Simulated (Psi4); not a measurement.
C2H3O2, charge +2, doublet, at a GFN2-xTB geometry of the parent state (a state made from the parent by changing its charge; the spin is typed, not shown lowest).

Input for Psi4:
```
memory 2 GB

molecule {
2 2
C    -0.24174372    0.21438932    0.00455158
O     0.23038029    1.31548410    0.01249130
O    -1.27974546   -0.38217417    0.00729602
C     1.02387385   -0.90543389   -0.01924901
H     1.94922038   -0.34541071   -0.02138327
H     0.88457216   -1.49737251    0.87617804
H     0.86834805   -1.47742881   -0.92490868
}

set {
  basis 6-31g
  reference uks
}

energy('r2scan')
print_variables()
```

Q: What is the computed total energy (R2SCAN/6-31G (Psi4))?

A: -227.0615 Eh

Q: What number of basis functions does R2SCAN/6-31G give?

A: 42

Q: Give the nuclear repulsion energy at the level R2SCAN/6-31G.

A: 113.2191 Eh

The total energy belongs to the state on which the SCF converged, which isn't shown to be the lowest. The nuclear repulsion depends only on the geometry, and the number of basis functions only on the atoms and the basis set.
